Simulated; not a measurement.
Molecular dynamics of BClH₄O

Input file:

```yaml
crystal:
  periodic: [false, false, false]
  atoms:
    - { symbol: B, position_ang: [-0.066008, 0.207525, 0.129286] }
    - { symbol: O, position_ang: [-0.092263, -0.065074, 1.639025] }
    - { symbol: H, position_ang: [-0.988668, -0.251111, 1.924104] }
    - { symbol: H, position_ang: [0.925509, -0.172814, -0.410044] }
    - { symbol: Cl, position_ang: [-1.648403, -0.114225, -0.666579] }
    - { symbol: H, position_ang: [0.059915, 1.547749, 0.29172] }
    - { symbol: H, position_ang: [-0.017984, 1.109248, 1.213086] }
basis:
  gaussian: { orbitals: def2-SVP }
hamiltonian:
  xc: { name: BHLYP }
  dispersion: d4
md:
  timestep: 0.5
  n_steps: 200
  ensemble: nve
  temperature: 300.0
  initial_velocities: maxwell_boltzmann
  seed: 10577
```

Launched with:

```bash
$ dft run input.yaml --threads 1 --pin off --max-ram 2048MiB --backend cpu --events-out ev --progress --plain --runs-dir out
```

It starts at the highest image of a converged band, a first-order saddle point between two minima.

Output, in part (step lines, the closing report, with atoms numbered from 0):

```
md step     0: t =     0.00 fs  T =   300.0 K  F+E_penalty+E_count = -15303.41498126 eV  E_kin = 0.193890 eV  conserved = -15303.22109126 eV  (24 SCF iters)
[... lines left out ...]
Total energy: -15305.28437022 eV, -562.4588263111 hartree
Atom 0 at    -0.117281    -0.440657     0.397393 Å, force    -0.905246     0.055014     1.800111 eV/Å
Atom 1 at    -0.303521    -0.932057     1.669944 Å, force     0.789426     0.847311    -1.545168 eV/Å
Atom 2 at    -1.179924    -0.807418     2.030236 Å, force    -0.110575    -0.305503    -0.260218 eV/Å
Atom 3 at     0.965506    -0.088073     0.013494 Å, force    -0.212099    -0.515470    -0.029982 eV/Å
Atom 4 at    -1.578103    -0.099239    -0.572137 Å, force     0.438498    -0.081333     0.035256 eV/Å
Atom 5 at     0.984768    11.974226    -2.772322 Å, force     0.199480     0.366382     0.096708 eV/Å
Atom 6 at     0.639006    11.339298    -2.939907 Å, force    -0.199484    -0.366401    -0.096707 eV/Å
Dipole moment:    -0.127238     0.012072     0.169903 e Å
```

The steps, from the saved trajectory:

```tsv
time (fs)	T (K)	potential energy less start (eV)	conserved less start (meV/atom)
0.0	300	0.000	0.00
3.0	166	0.088	0.18
6.0	269	0.021	0.11
9.0	609	-0.198	0.22
12.0	1571	-0.821	0.06
15.0	2524	-1.437	0.04
18.0	3082	-1.799	-0.18
21.0	2915	-1.689	0.09
24.0	3092	-1.805	-0.01
27.0	3127	-1.826	0.14
30.0	3028	-1.763	0.05
33.0	2887	-1.671	0.10
36.0	3093	-1.805	-0.01
39.0	3239	-1.899	0.07
42.0	3192	-1.869	0.04
45.0	2877	-1.665	0.19
48.0	2988	-1.738	-0.02
51.0	3015	-1.754	0.04
54.0	3045	-1.774	0.03
57.0	3056	-1.780	0.17
60.0	3248	-1.905	0.04
63.0	3176	-1.859	0.03
66.0	2918	-1.692	0.01
69.0	2755	-1.585	0.17
72.0	3094	-1.805	0.07
75.0	3290	-1.932	0.04
78.0	3104	-1.812	0.06
81.0	2902	-1.681	0.10
84.0	3038	-1.769	0.02
87.0	3150	-1.842	0.04
90.0	2988	-1.736	0.13
93.0	2935	-1.702	0.15
96.0	3181	-1.862	-0.01
99.0	3241	-1.901	-0.04
```

All steps were run. The conserved energy stayed within 0.23 meV per atom of its start (net change -0.045 meV per atom), so the integration is sound. The system heated up, since it started high on the potential surface and ran downhill. A run of 0.1 ps of so small a system gives no equilibrium averages. The orbitals stay closed-shell, which can raise the energy where a bond breaks towards radicals; this wasn't checked here.

The step under study would form B1–H6, O2–H7 and break B1–O2, H6–H7. These pairs go: B1–H6 1.36 → 12.86 Å, O2–H7 1.25 → 13.14 Å, B1–O2 1.53 → 1.38 Å, H6–H7 1.02 → 0.74 Å. In the last frame they stand as before the step (other bonds may differ from the relaxed reactants and products). Also parted: B1–H7 1.41 → 12.27 Å. It ends as BClH2O + H2. Pairs count as bonded within 1.25 times the sum of covalent radii (0.12 Å more for H–H).

Last frame:

```xyz
7
Properties=species:S:1:pos:R:3
B -0.117 -0.441 0.397
O -0.303 -0.932 1.670
H -1.180 -0.807 2.030
H 0.966 -0.088 0.013
Cl -1.578 -0.099 -0.572
H 0.985 11.974 -2.772
H 0.639 11.339 -2.940
```

Time of the run: 2.9 min on 1 thread of Intel(R) Xeon(R) 6975P-C (Granite Rapids), on a shared host, peak memory 0.13 GiB.
